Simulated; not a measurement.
Job for the program: R-CCSD(T)/cc-pVDZ on CH2O2 (SMILES O=CO), a point of a torsion scan.

Input:
```yaml
crystal:
  periodic: [false, false, false]
  atoms:
    - {symbol: O, position_ang: [-0.80248028, 1.09729565, -0.24123521]}
    - {symbol: C, position_ang: [-0.41731537, 0.01061896, 0.05947176]}
    - {symbol: O, position_ang: [0.78404651, -0.49361441, -0.21152045]}
    - {symbol: H, position_ang: [-1.07050641, -0.78607212, 0.45401862]}
    - {symbol: H, position_ang: [1.49001411, 0.16394493, -0.12093481]}
basis:
  gaussian:
    orbitals: cc-pVDZ
magnetization: {spin_polarized: false}
correlation: {method: ccsd_t, electrons: outside_noble_gas}
scf: {lower_state_search: off}
```

The head of its log:

```
WARN dft: RAYON_NUM_THREADS=2 ignored (pool sized by the plan → 2); use --threads N
Functional definition: HF
these checks for a lower state are left out or cut short: stability, starts, cluster_reference, orbital_swaps, neighbouring_geometries, increment
integrals: 0.02 GiB planned
473 factors; integrals over basis functions are off by at most 1.3e-3 eV
mean field: 0.08 GiB planned
mean field evaluation 1: about -5133.9493 eV, gradient 3.8e1 eV
mean field evaluation 2: about -5133.9526 eV, gradient 3.8e1 eV
mean field evaluation 4: about -5136.7661 eV, gradient 3.2e0 eV
mean field evaluation 8: about -5136.8071 eV, gradient 4.5e-1 eV
mean field -5136.80890742 eV, -188.7742454936 hartree, gradient 2.5e-6 eV, S^2 0.000000; 0 other end points of the search recorded, 0 dependent functions left out
3 core orbitals not correlated
reference -5136.80890742 eV, -188.7742454936 hartree; 9, 9 occupied and 40, 40 virtual orbitals, 473 factors
```

**Question.** Predict the final total energy.

**Answer.** -189.2989 hartree (reference determinant -188.7742, T1 diagnostic 0.016).
